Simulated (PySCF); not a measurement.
Gas-phase reaction: Al2O2 + 3 H2 = 2 AlH3 + O2

Computed with PySCF and rigid-rotor harmonic-oscillator thermochemistry at 1 bar. † marks an energy on the PBE0/def2-TZVP geometry and frequencies. MP2 freezes the core. Open shells (unrestricted): O2 (multiplicity 3); the rest are closed-shell singlets. B3LYP is the form with VWN-RPA correlation. AlH3: computed as isolated molecules; such fragments, hydroxides, amides, oligomers or adducts are transient or little studied in the gas. MP2 isn't extrapolated to the basis-set limit. Strong static correlation: Al2O2.

B3LYP/def2-TZVP† gives ΔH°(298 K) = 562 kJ.

What do HF/def2-TZVP†, ωB97M-V/def2-TZVP†, MP2/def2-TZVPP† give?

HF/def2-TZVP†: 335 kJ; ωB97M-V/def2-TZVP†: 550 kJ; MP2/def2-TZVPP†: 664 kJ. For scale, ΔH°(298 K) is 562 kJ at this level, 550 kJ at ωB97M-V/def2-TZVP†, and runs from 297 to 664 kJ over the 19 levels computed.
